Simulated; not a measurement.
Species: C₄H₆, charge 0, singlet. C4H6 (cyclobutene, SMILES C1=CCC1).
B3LYP-D3(BJ)/def2-TZVP minimum from the program:
```
C
H 1 1.0921
H 1 1.0921 2 108.70
C 1 1.5154 2 115.86 3 -132.52
C 4 1.3350 1 94.44 2 -115.44
H 5 1.0824 4 133.44 1 -180.00
H 4 1.0824 5 133.44 6 0.00
C 5 1.5154 6 132.12 4 -180.00
H 8 1.0921 5 115.86 6 -64.56
H 8 1.0921 9 108.70 5 -132.52
```
Charge 0, spin multiplicity 1.

Atomisation energy term by term, kcal/mol (programs: the program). Radicals and triplets start from unrestricted determinants; spin-orbit coupling is neglected. Correlated methods leave the cores frozen. Rows without X2C or -DK are non-relativistic. CBS(X,Y): correlation extrapolated as X^-3, Hartree-Fock from the larger set (Q,5: extrapolated as (X+1)exp(-9√X)). A bracket is a step between two methods taken in the basis named. 'core' is core correlation in cc-pwCVTZ, 'X2C' scalar relativity in cc-pVTZ-DK, both at CCSD(T). For partners of very few electrons the exact lower level stands in for a higher one.

```tsv
term	basis	kcal/mol
Hartree-Fock	CBS(cc-pVQZ,cc-pV5Z)	747.27
CCSD correlation	CBS(cc-pVQZ,cc-pV5Z)	233.94
(T)	CBS(cc-pVQZ,cc-pV5Z)	16.23
CCSDT(Q) - CCSD(T)	cc-pVDZ	0.52
core correlation	cc-pwCVTZ	4.46
scalar relativity	X2C, cc-pVTZ-DK	-0.70
minus zero-point energy	B3LYP-D3(BJ)/def2-TZVP, harmonic	-54.13
sum: D0		947.6
```
